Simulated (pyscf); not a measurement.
Thermochemistry of product channels of H₃C–SiH₃ (SMILES C[SiH3]) + Cl• (SMILES [Cl]) on the doublet surface, in kcal/mol, from ωB97M-D3(BJ)/def2-TZVP energies (ideal gas, 1 atm, RRHO with modes under 100 cm⁻¹ raised to 100, one conformer, R ln 2 for chiral ones without a mode under 150 cm⁻¹). Optimised with ωB97X-D3(BJ)/def2-SVP in PySCF.

```
products                                                                        ΔE  ΔH(298 K)  ΔG(600 K)  ΔG(900 K)
--------------------------------------------------------------------------  ------  ---------  ---------  ---------
:HC–SiH₃ (SMILES [CH][SiH3]) [triplet] + HCl (SMILES Cl) + H• (SMILES [H])  +111.1     +101.2      +77.2      +64.3
CH₄ (SMILES C) + •H₂Si–Cl (SMILES [SiH2]Cl)                                  -33.4      -32.9      -37.6      -39.4
CH₃• (SMILES [CH3]) + H₃Si–Cl (SMILES [SiH3]Cl)                              -17.7      -20.4      -25.0      -27.2
H₃C–Cl (SMILES CCl) + SiH₂ (SMILES [SiH2]) [singlet] + H• (SMILES [H])       +77.8      +72.2      +51.7      +41.4
•H₂C–SiH₃ (SMILES [CH2][SiH3]) + HCl (SMILES Cl)                              +2.3       -1.4       -8.4      -12.1
•H₂C–Cl (SMILES [CH2]Cl) + SiH₄ (SMILES [SiH4])                              +15.5      +11.7       +6.0       +3.3
H₃C–SiH₂• (SMILES C[SiH2]) + HCl (SMILES Cl)                                  -8.3       -9.5      -15.4      -18.3
H₃C–SiH•–Cl (SMILES C[SiH]Cl) + H₂ (SMILES [H][H])                           -28.0      -30.2      -33.3      -35.2
H₂C=SiH₂ (SMILES C=[SiH2]) + HCl (SMILES Cl) + H• (SMILES [H])               +61.7      +54.7      +35.3      +25.1
```

These are energies of the channels, which say nothing of barriers. :HC–SiH₃ [triplet] lies 49.4 kcal/mol over its isomer H₃C–SiH: [singlet] (electronic energy, ωB97M-D3(BJ)/def2-TZVP). Left out: orbital degeneracy and the spin-orbit lowering of Cl.
